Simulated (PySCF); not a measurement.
# C2H8N2 (1,1-dimethylhydrazine): levels of theory compared

We compute a comparison of 6 runs (BLYP/6-31G*, PBE/6-31G*, SVWN5/6-31G*, TPSS/6-31G*, r2SCAN/6-31G*, revPBE/6-31G*) of C2H8N2 (1,1-dimethylhydrazine). Input form: a Python script.

The calculation is run with PySCF 2.14.0.

1 further run of the same task is left out (set aside as unsound or not needed).

**1. The structure to begin with**

C2H8N2 has 12 atoms, charge 0, and is taken as a singlet. As SMILES, `CN(C)N`. The C1–H5 distance was set to 2.406 Å, away from the relaxed value. At this shape a bond of the SMILES string is far longer than usual.

Bond lengths: C1–N2 1.445 Å, N2–C3 1.445 Å, N2–N4 1.451 Å, C1–H6 1.103 Å, C1–H7 1.091 Å, C3–H8 1.091 Å, C3–H9 1.093 Å, C3–H10 1.102 Å, N4–H11 1.018 Å, N4–H12 1.018 Å. Some angles: C1–N2–C3 110.4°, C1–N2–N4 106.9°, C3–N2–N4 106.9°, N2–C1–H6 112.4°, N2–C1–H7 109.0°, N2–C3–H8 108.9°, N2–C3–H9 109.8°, N2–C3–H10 112.4°, N2–N4–H11 105.1°, N2–N4–H12 105.1°.

**2. A single-point energy at BLYP/6-31G(d) (spherical functions) (run 1)**

Input file job.py:

```python
from pyscf import gto, dft

mol = gto.M(
    atom=[
    ('C', (0.061083, 1.117081, 0.567322)),
    ('N', (0.865173, -0.062089, 0.791132)),
    ('C', (1.557183, 0.032871, 2.055842)),
    ('N', (-0.050687, -1.183119, 0.895062)),
    ('H', (-1.058670, 0.950230, -1.555230)),
    ('H', (-0.699737, 1.261411, 1.352072)),
    ('H', (0.714403, 1.990371, 0.533632)),
    ('H', (2.221343, 0.898301, 2.032202)),
    ('H', (2.171933, -0.858149, 2.209792)),
    ('H', (0.863783, 0.128921, 2.907552)),
    ('H', (-0.470857, -1.269399, -0.027668)),
    ('H', (0.543663, -2.005299, 0.973792)),
],
    max_memory=1860,
    basis='6-31g*',
    verbose=3,
)

mf = dft.RKS(mol, xc='blyp')
mf.conv_tol = 1e-10
mf.grids.level = 5
mf.kernel()
if not mf.converged:
    mf = mf.newton().run(mf.mo_coeff, mf.mo_occ)

e_tot = mf.e_tot
print(f'total energy: {e_tot:.8f} hartree')
```

Launch:

```
$ OMP_NUM_THREADS=1 python job.py
```

Standard output:

```text
converged SCF energy = -190.222861013793
total energy: -190.22286101 hartree
```

It took 38 s on 1 thread of Arm Neoverse V1, shared host; peak memory 0.37 GiB.

**3. A single-point energy at PBE/6-31G(d) (spherical functions) (run 2)**

Input file start.xyz:

```xyz
12

C      0.061083     1.117081     0.567322
N      0.865173    -0.062089     0.791132
C      1.557183     0.032871     2.055842
N     -0.050687    -1.183119     0.895062
H     -1.058670     0.950230    -1.555230
H     -0.699737     1.261411     1.352072
H      0.714403     1.990371     0.533632
H      2.221343     0.898301     2.032202
H      2.171933    -0.858149     2.209792
H      0.863783     0.128921     2.907552
H     -0.470857    -1.269399    -0.027668
H      0.543663    -2.005299     0.973792
```

Input file job.py:

```python
from pyscf import gto, dft

mol = gto.M(
    atom='start.xyz',
    max_memory=1860,
    spin=0,
    basis='6-31g*',
    verbose=3,
    charge=0,
)

ks = dft.RKS(mol, xc='pbe')
ks.grids.level = 5
ks.conv_tol = 1e-10
ks.kernel()
if not ks.converged:
    ks = ks.newton().run(ks.mo_coeff, ks.mo_occ)

e_tot = ks.e_tot
print(f'total energy: {e_tot:.8f} hartree')
```

Launch:

```
$ OMP_NUM_THREADS=1 python job.py
```

Standard output:

```text
converged SCF energy = -190.065129108894
total energy: -190.06512911 hartree
```

Wall time 35 s (1 thread of Arm Neoverse V1, shared host); peak memory 0.37 GiB.

Runs 3 to 5 aren't shown in full; the table further down has their settings and results.

**4. The energy at revPBE/6-31G(d) (spherical functions) (run 6)**

start.xyz, as its differences from that of step 3:

```diff
@@ -1,3 +1,3 @@
 12
-
+C2H8N2
 C      0.061083     1.117081     0.567322
```

Input file calc.py:

```python
from pyscf import gto, dft

mol = gto.M(
    atom='start.xyz',
    verbose=4,
    basis='6-31g*',
    charge=0,
    max_memory=1860,
)

mf = dft.RKS(mol, xc='revpbe')
mf.conv_tol = 1e-10
mf.grids.level = 5
mf.kernel()
if not mf.converged:
    mf = mf.newton().run(mf.mo_coeff, mf.mo_occ)

e_tot = mf.e_tot
print('E(%s) = %.9f' % ('REVPBE', e_tot))
```

Launch:

```
$ OMP_NUM_THREADS=1 python calc.py
```

Standard output:

```text
PySCF version 2.14.0

[... 88 lines left out ...]
converged SCF energy = -190.256953187596
E(REVPBE) = -190.256953188
```

It took 33 s on 1 thread of Arm Neoverse V1, shared host; peak memory 0.37 GiB.

**5. The series**

```tsv
run	level	energy (Eh)	dipole moment (D)	HOMO energy (eV)	LUMO energy (eV)	wall time
1	BLYP/6-31G* (spherical functions)	-190.222861	2.79	-4.43	-2.96	38 s
2	PBE/6-31G* (spherical functions)	-190.065129	2.73	-4.54	-3.06	35 s
3	SVWN5/6-31G* (spherical functions)	-188.640940	2.56	-4.57	-3.08	29 s
4	TPSS/6-31G* (spherical functions)	-190.342060	2.88	-4.68	-3.10	92 s
5	r2SCAN/6-31G* (spherical functions)	-190.185271	2.73	-4.82	-3.14	93 s
6	revPBE/6-31G* (spherical functions)	-190.256953	2.79	-4.53	-3.04	33 s
```

**6. Summary of results**

| quantity | value |
| --- | --- |
| run 6: total energy | -190.25695 Eh |
| run 6: dipole moment | 2.79 D |
| run 6: HOMO energy | -4.53 eV |
| run 6: LUMO energy | -3.04 eV |
| run 6: HOMO–LUMO gap | 1.48 eV |

**Reading.** The dipole moment (its size) runs from 2.56 D (SVWN5/6-31G*) to 2.88 D (TPSS/6-31G*). The HOMO–LUMO gap runs from 1.47 eV (BLYP/6-31G*) to 1.68 eV (r2SCAN/6-31G*). Totals of different functionals can't be ranked against each other. In runs 1, 2, 3, 4, 5, 6 a closed-shell determinant meets a far-stretched bond, which it describes badly. All runs together took 5.4 min, the longest 93 s.
